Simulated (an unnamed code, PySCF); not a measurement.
Wanted: the gas-phase enthalpy of formation of C=C=C=O at 298 K. Reaction (SMILES): C=C=C=O + 2 C (CH4) -> 2 C=C (C2H4) [ethene] + C=O (CH2O) [formaldehyde]; bond separation energy.

Each molecule is optimised on its own at B3LYP-D3(BJ)/def2-TZVP (unnamed code). Cores are frozen in the correlated levels unless marked. UHF or UKS for open shells. Spin-orbit coupling is left out. Non-relativistic. Basis-set limits of correlation are two-point, X^-3; Hartree-Fock from the larger set. [CCSD(T)-MP2]/basis is that difference in the basis named. Unstable Hartree-Fock reference: C=C=C=O. Thermal terms are rigid-rotor harmonic-oscillator values from B3LYP-D3(BJ) frequencies (PySCF) at 298.15 K and 1 atm. 1 Eh = 627.5095 kcal/mol. PBE is always shown; the other two functionals were drawn at random. The atomisation route leaves out scalar relativity and anharmonic zero-point terms, the atoms' spin-orbit terms, and in the frozen-core level the core correlation. Atomic data: G2/97 table in ASE.

Tabulated enthalpies of formation of the partners: C (CH4) -17.8 kcal/mol, ATcT 1.112; C=C (C2H4) 12.6 kcal/mol, ATcT 1.112; C=O (CH2O) -26.1 kcal/mol, ATcT 1.112.

| level | computed ΔH of the reaction (kcal/mol) | ΔHf by atomisation and measured atoms (kcal/mol) |
|---|---|---|
| PBE/def2-TZVPD (unnamed code) | 13.0 | -5.8 |
| r2SCAN-D4/def2-TZVPD (unnamed code + dftd4) | 13.1 | 22.2 |
| PBE0-D4/def2-TZVPD (unnamed code + dftd4) | 8.8 | 21.1 |
| RI-MP2/CBS(aug-cc-pVTZ,aug-cc-pVQZ)+[CCSD(T)-MP2]/aug-cc-pVTZ (unnamed code) | 2.5 | 33.9 |

### Question
Derive ΔHf from the reaction at each level, and compare how far the levels part by the two routes.

### Answer

The partners sum to 34.7 kcal/mol (products minus other reactants), so ΔHf = (34.7 - ΔH):
- PBE/def2-TZVPD: 21.7
- r2SCAN-D4/def2-TZVPD: 21.6
- PBE0-D4/def2-TZVPD: 25.9
- RI-MP2/CBS(aug-cc-pVTZ,aug-cc-pVQZ)+[CCSD(T)-MP2]/aug-cc-pVTZ: 32.2
All levels span 10.6 kcal/mol by the reaction and 39.7 by atomisation; without PBE they span 10.6 and 12.8. The target has no sound value in the tables used.
